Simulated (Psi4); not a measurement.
# C2H6 (ethane): r2SCAN/6-31G(d) (spherical functions, sweep point 7), part 2 of 2

Psi4 1.11. Earlier steps stand in the parts before.

### 3 The doublet cation at the same level

File job.inp:

```
memory 1.6 GB

molecule molecule1 {
  1 2
  C     -0.61756250     0.24982179    -1.27084082
  C      0.61756250    -0.24982179     1.27084082
  H      0.13322569    -1.00079896    -2.73235500
  H     -2.65903363    -0.04856596    -1.18863773
  H     -0.29971056     2.19246025    -1.89426147
  H     -0.13303672     1.00079896     2.73235500
  H      2.65903363     0.04837699     1.18844876
  H      0.29952159    -2.19227128     1.89445044
  units au
  symmetry c1
}

set {
  reference uks
  puream true
  scf_type pk
  dft_radial_points 150
  dft_spherical_points 974
  maxiter 100
}

e, wfn = energy('r2scan/6-31G*', return_wfn=True)
print_variables()
```

Launch:

```sh
$ psi4 -n 1 job.inp job.out
```

job.out:

```text
Psi4 1.11 release

   => Loading Basis Set <=

    Name: 6-31G*
    Role: ORBITAL
    Keyword: BASIS

         ---------------------------------------------------------
                                   SCF
                              UKS Reference
                        1 Threads,   1525 MiB Core
         ---------------------------------------------------------

  ==> Geometry <==

    Molecular point group: c1
    Full point group: C1

    Geometry (in Bohr), charge = 1, multiplicity = 2:

       Center              X                  Y                   Z               Mass
    ------------   -----------------  -----------------  -----------------  -----------------
         C           -0.617562500000     0.249821790000    -1.270840820000    12.000000000000
         C            0.617562500000    -0.249821790000     1.270840820000    12.000000000000
         H            0.133225690000    -1.000798960000    -2.732355000000     1.007825032230
         H           -2.659033630000    -0.048565960000    -1.188637730000     1.007825032230
         H           -0.299710560000     2.192460250000    -1.894261470000     1.007825032230
         H           -0.133036720000     1.000798960000     2.732355000000     1.007825032230
         H            2.659033630000     0.048376990000     1.188448760000     1.007825032230
         H            0.299521590000    -2.192271280000     1.894450440000     1.007825032230

  Running in c1 symmetry.

  Rotational constants: A =      2.69399  B =      0.67226  C =      0.67226 [cm^-1]
  Rotational constants: A =  80763.73054  B =  20153.97802  C =  20153.79285 [MHz]
  Nuclear repulsion =   42.328529514995367

  Charge       = 1
  Multiplicity = 2
  Electrons    = 17
  Nalpha       = 9
  Nbeta        = 8

  ==> Algorithm <==

  SCF Algorithm Type is PK.
  DIIS enabled.
  MOM disabled.
  Fractional occupation disabled.
  Guess Type is SAD.
  Energy threshold   = 1.00e-06
  Density threshold  = 1.00e-06
  Integral threshold = 1.00e-12

  ==> Primary Basis <==

  Basis Set: 6-31G*
    Blend: 6-31G*
    Number of shells: 24
    Number of basis functions: 40
    Number of Cartesian functions: 42
    Spherical Harmonics?: true
    Max angular momentum: 2

  ==> DFT Potential <==

   => LibXC <=

    Version 7.1.2

   => Composite Functional: R2SCAN <=

    r2SCAN Meta-GGA XC Functional  (0.1021/acs.jpclett.0c02405)

    Deriv               =              1
    GGA                 =           TRUE
    Meta                =           TRUE

    Exchange Hybrid     =          FALSE
    MP2 Hybrid          =          FALSE

   => Exchange Functionals <=

    1.0000   XC_MGGA_X_R2SCAN

   => Correlation Functionals <=

    1.0000   XC_MGGA_C_R2SCAN

   => LibXC Density Thresholds  <==

    XC_MGGA_C_R2SCAN:  1.00E-15
    XC_MGGA_X_R2SCAN:  1.00E-11

   => Molecular Quadrature <=

    Radial Scheme          =       TREUTLER
    Pruning Scheme         =           NONE
    Nuclear Scheme         =       TREUTLER

    Blocking Scheme        =         OCTREE
    BS radius alpha        =              1
    Pruning alpha          =              1
    Radial Points          =            150
    Spherical Points       =            974
    Total Points           =        1100816
    Total Blocks           =           7326
    Max Points             =            256
    Max Functions          =             40
    Weights Tolerance      =       1.00E-15

  ==> Integral Setup <==

  Using in-core PK algorithm.
   Calculation information:
      Number of atoms:                   8
      Number of AO shells:              24
      Number of primitives:             54
      Number of atomic orbitals:        42
      Number of basis functions:        40

      Integral cutoff                 1.00e-12
      Number of threads:                 1

  Performing in-core PK
  Using 673220 doubles for integral storage.
  We computed 45149 shell quartets total.
  Whereas there are 45150 unique shell quartets.

  ==> DiskJK: Disk-Based J/K Matrices <==

    J tasked:                  Yes
    K tasked:                   No
    wK tasked:                  No
    Memory [MiB]:               19
    Schwarz Cutoff:          1E-12

  Cached 33.3% of DFT collocation blocks in 1.029 [GiB].

  Minimum eigenvalue in the overlap matrix is 9.2541083680E-03.
  Reciprocal condition number of the overlap matrix is 1.8766784133E-03.
    Using symmetric orthogonalization.

  ==> Pre-Iterations <==

  SCF Guess: Superposition of Atomic Densities via on-the-fly atomic UHF (no occupation information).

   -------------------------
    Irrep   Nso     Nmo
   -------------------------
     A         40      40
   -------------------------
    Total      40      40
   -------------------------

  ==> Iterations <==

                        Total Energy        Delta E     RMS |[F,P]|

   @UKS iter SAD:   -79.26836017803184   -7.92684e+01   0.00000e+00
   @UKS iter   1:   -79.20101590417670    6.73443e-02   1.18906e-02 ADIIS/DIIS
   @UKS iter   2:   -79.05640114514755    1.44615e-01   1.63603e-02 ADIIS/DIIS
   @UKS iter   3:   -79.31734557200667   -2.60944e-01   1.86114e-03 ADIIS/DIIS
   @UKS iter   4:   -79.31892714405612   -1.58157e-03   1.28783e-03 ADIIS/DIIS
   @UKS iter   5:   -79.31981427121572   -8.87127e-04   8.42717e-04 ADIIS/DIIS
   @UKS iter   6:   -79.32083996933977   -1.02570e-03   2.99551e-04 ADIIS/DIIS
   @UKS iter   7:   -79.32091697635688   -7.70070e-05   1.58728e-04 ADIIS/DIIS
   @UKS iter   8:   -79.32093416650814   -1.71902e-05   1.12546e-04 ADIIS/DIIS
   @UKS iter   9:   -79.32094201881992   -7.85231e-06   8.03258e-05 DIIS
   @UKS iter  10:   -79.32094448155182   -2.46273e-06   6.76101e-05 DIIS
   @UKS iter  11:   -79.32094863123379   -4.14968e-06   3.64890e-05 DIIS
   @UKS iter  12:   -79.32095005579265   -1.42456e-06   1.45818e-05 DIIS
   @UKS iter  13:   -79.32095032276852   -2.66976e-07   2.85206e-06 DIIS
   @UKS iter  14:   -79.32095033457244   -1.18039e-08   9.43598e-07 DIIS
  Energy and wave function converged.

  ==> Post-Iterations <==

   Electrons on quadrature grid:
      Nalpha   =    9.0000000010 ; deviation = 9.552e-10
      Nbeta    =    7.9999999972 ; deviation = -2.791e-09
      Ntotal   =   16.9999999982 ; deviation = -1.836e-09

   @Spin Contamination Metric:   3.307937282E-03
   @S^2 Expected:                7.500000000E-01
   @S^2 Observed:                7.533079373E-01
   @S   Expected:                5.000000000E-01
   @S   Observed:                5.000000000E-01

    Orbital Energies [Eh]
    ---------------------

    Alpha Occupied:

       1A    -10.332608     2A    -10.332516     3A     -1.027071
       4A     -0.891321     5A     -0.722482     6A     -0.689166
       7A     -0.640212     8A     -0.627724     9A     -0.595957

    Alpha Virtual:

      10A     -0.131430    11A     -0.108496    12A     -0.086429
      13A     -0.080910    14A     -0.063413    15A     -0.050556
      16A     -0.042824    17A      0.250051    18A      0.261837
      19A      0.280870    20A      0.363274    21A      0.374074
      22A      0.401991    23A      0.606960    24A      0.625333
      25A      0.649469    26A      0.651576    27A      0.668916
      28A      0.726488    29A      0.837101    30A      1.186331
      31A      1.190612    32A      1.202256    33A      1.638188
      34A      1.674112    35A      1.682288    36A      1.968480
      37A      1.980610    38A      2.030340    39A      2.049215
      40A      2.320074

    Beta Occupied:

       1A    -10.328260     2A    -10.328169     3A     -1.007453
       4A     -0.863014     5A     -0.681218     6A     -0.674532
       7A     -0.626069     8A     -0.583897

    Beta Virtual:

       9A     -0.574692    10A     -0.115547    11A     -0.076258
      12A     -0.069091    13A     -0.064306    14A     -0.040280
      15A     -0.030545    16A     -0.029593    17A      0.258458
      18A      0.290241    19A      0.290390    20A      0.382178
      21A      0.394853    22A      0.416040    23A      0.653491
      24A      0.663862    25A      0.673946    26A      0.687168
      27A      0.700545    28A      0.758763    29A      0.848808
      30A      1.211361    31A      1.216065    32A      1.226348
      33A      1.664857    34A      1.703019    35A      1.714541
      36A      2.009668    37A      2.013923    38A      2.064583
      39A      2.070795    40A      2.335921

    Final Occupation by Irrep:
              A
    DOCC [     8 ]
    SOCC [     1 ]
    NA   [     9 ]
    NB   [     8 ]

  @UKS Final Energy:   -79.32095033457244

   => Energetics <=

    Nuclear Repulsion Energy =             42.3285295149953669
    One-Electron Energy =                -184.0468954897515346
    Two-Electron Energy =                  75.0715875075385100
    DFT Exchange-Correlation Energy =     -12.6741718673547652
    Empirical Dispersion Energy =           0.0000000000000000
    VV10 Nonlocal Energy =                  0.0000000000000000
    Total Energy =                        -79.3209503345724443

  UHF NO Occupations:
  HONO-2 :    7  A 1.9995415
  HONO-1 :    8  A 1.9992250
  HONO-0 :    9  A 1.0000000
  LUNO+0 :   10  A 0.0007750
  LUNO+1 :   11  A 0.0004585
  LUNO+2 :   12  A 0.0001901
  LUNO+3 :   13  A 0.0000877

Computation Completed

Properties will be evaluated at   0.000000,   0.000000,   0.000000 [a0]

Properties computed using the SCF density matrix

 Multipole Moments:

 ------------------------------------------------------------------------------------
     Multipole            Electronic (a.u.)      Nuclear  (a.u.)        Total (a.u.)
 ------------------------------------------------------------------------------------

 L = 1.  Multiply by 2.5417464519 to convert [e a0] to [Debye]
 Dipole X            :          0.0000247            0.0000000            0.0000247
 Dipole Y            :          0.0000025            0.0000000            0.0000025
 Dipole Z            :         -0.0000046            0.0000000           -0.0000046
 Magnitude           :                                                    0.0000252

 ------------------------------------------------------------------------------------

	total time  =         56 seconds =       0.93 minutes

  Variable Map:
  ----------------------------------------------------------------------------
  "CURRENT ENERGY"              =>     -79.320950334572
  "CURRENT REFERENCE ENERGY"    =>     -79.320950334572
  "DD SOLVATION ENERGY"         =>       0.000000000000
  "DFT FUNCTIONAL TOTAL ENERGY" =>     -79.320950334572
  "DFT TOTAL ENERGY"            =>     -79.320950334572
  "DFT VV10 ENERGY"             =>       0.000000000000
  "DFT XC ENERGY"               =>     -12.674171867355
  "GRID ELECTRONS ALPHA"        =>       9.000000000955
  "GRID ELECTRONS BETA"         =>       7.999999997209
  "GRID ELECTRONS TOTAL"        =>      16.999999998164
  "NUCLEAR REPULSION ENERGY"    =>      42.328529514995
  "ONE-ELECTRON ENERGY"         =>    -184.046895489752
  "PCM POLARIZATION ENERGY"     =>       0.000000000000
  "PE ENERGY"                   =>       0.000000000000
  "SCF ITERATION ENERGY"        =>     -79.320950334572
  "SCF ITERATIONS"              =>      14.000000000000
  "SCF TOTAL ENERGY"            =>     -79.320950334572
  "TWO-ELECTRON ENERGY"         =>      75.071587507539
  "XC GRID RADIAL POINTS"       =>     150.000000000000
  "XC GRID SPHERICAL POINTS"    =>     974.000000000000
  "XC GRID TOTAL POINTS"        => 1100816.000000000000

  Array Variable Map:
  ----------------------------------------------------------------------------
  "CURRENT DIPOLE"              =>       0.000024668365 ... -0.000004588939 1 by 3
  "SCF DIPOLE"                  =>       0.000024668365 ... -0.000004588939 1 by 3
  "SCF TOTAL ENERGIES"          =>     -79.268360178032 ... -79.320950334572 1 by 15

    Psi4 run time: 0:00:56.64
```

It took 58 s on 1 thread of Intel Xeon 6975P-C (Granite Rapids), shared host; peak memory 1.4 GiB.

### 4 What came out

What follows sums up all 2 parts.

At r2SCAN/6-31G* (spherical functions, sweep point 7):

```
                                          quantity         value
                        singlet C2H6: total energy  -79.76215 Eh
                       singlet C2H6: dipole moment        0.00 D
                         singlet C2H6: HOMO energy      -8.34 eV
                         singlet C2H6: LUMO energy       2.90 eV
                       singlet C2H6: HOMO–LUMO gap      11.24 eV
                      doublet cation: total energy  -79.32095 Eh
doublet cation: HOMO energy (highest over α and β)     -15.89 eV
 doublet cation: LUMO energy (lowest over α and β)     -15.64 eV
                              doublet cation: ⟨S²⟩         0.753
vertical ionisation energy (to the doublet cation)     12.006 eV
```

**Reading.** The vertical ionisation energy comes to 12.01 eV (277 kcal/mol). The negative HOMO energy of the first species, 8.34 eV, lies 3.67 eV below that difference.
